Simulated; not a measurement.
Species: N-dimethoxyboranyl-N-methylmethanamine, C4H12BNO2, charge 0, multiplicity 1. 
Coordinates optimised at B3LYP-D3(BJ)/def2-TZVP:
SMILES: B(OC)(OC)N(C)C
```xyz
20

C      1.9816    -1.7798     0.5159
O      0.6334    -1.3562     0.6316
B      0.1889    -0.2290    -0.0219
O      1.0610     0.3669    -0.9089
C      1.0989     1.7419    -1.2318
N     -1.1255     0.2246     0.2675
C     -1.9152     1.0788    -0.5942
C     -1.8846    -0.3184     1.3789
H      2.6774    -0.9791     0.7774
H      2.1212    -2.6142     1.2026
H      2.2063    -2.1111    -0.5003
H      2.1450     2.0500    -1.2760
H      0.6464     1.9272    -2.2095
H      0.5856     2.3507    -0.4839
H     -1.3803     1.3200    -1.5079
H     -2.8446     0.5729    -0.8827
H     -2.1949     2.0164    -0.0979
H     -2.7202    -0.9371     1.0284
H     -1.2428    -0.9323     2.0041
H     -2.3047     0.4896     1.9890
```


Property: enthalpy of formation at 298 K (from the atomisation energy, B3LYP-D3(BJ)/def2-TZVP harmonic zero-point and thermal terms from the program, and the atoms' enthalpies of formation in the G2/97 table, which holds older values for B and Si; no spin-orbit terms, and no core term in the frozen-core levels), in eV. Cores are frozen in the correlated levels unless marked. Open shells are spin-unrestricted. No spin-orbit coupling. Non-relativistic. The coupled-cluster limit lacks core correlation, which all-electron functionals hold. CBS(X,Y): correlation extrapolated as X^-3; Hartree-Fock from the larger set. [CCSD(T)-MP2]/basis is that difference in the basis named.

| level | program | enthalpy of formation at 298 K (eV) | minus last row |
|---|---|---|---|
| HF/aug-cc-pVDZ | unnamed code | 16.41 | 23.28 |
| HF/cc-pVDZ | unnamed code | 16.51 | 23.38 |
| SVWN5/def2-TZVPD | unnamed code | -19.20 | -12.33 |
| PBE-D3(BJ)/def2-TZVPD | unnamed code + dftd3 | -8.67 | -1.80 |
| r2SCAN-D4/def2-TZVPD | unnamed code + dftd4 | -6.99 | -0.12 |
| HSE06-D4/def2-TZVPD | unnamed code + dftd4 | -7.25 | -0.38 |
| wB97M-V/def2-TZVPD | unnamed code | -7.10 | -0.23 |
| MP2/aug-cc-pVDZ | unnamed code | -2.75 | 4.12 |
| MP2/cc-pVDZ | unnamed code | -1.78 | 5.09 |
| RI-MP2/aug-cc-pVTZ | unnamed code | -6.51 | 0.36 |
| RI-MP2/CBS(cc-pVTZ,cc-pVQZ) | unnamed code | -8.17 | -1.30 |
| SCS-MP2/STO-3G | unnamed code | -5.48 | 1.39 |
| CCSD/6-31G* | unnamed code | 0.96 | 7.83 |
| CCSD(T)/6-31G | unnamed code | 5.61 | 12.48 |
| RI-MP2/CBS(cc-pVTZ,cc-pVQZ)+[CCSD(T)-MP2]/cc-pVTZ | unnamed code | -6.87 | 0.00 |
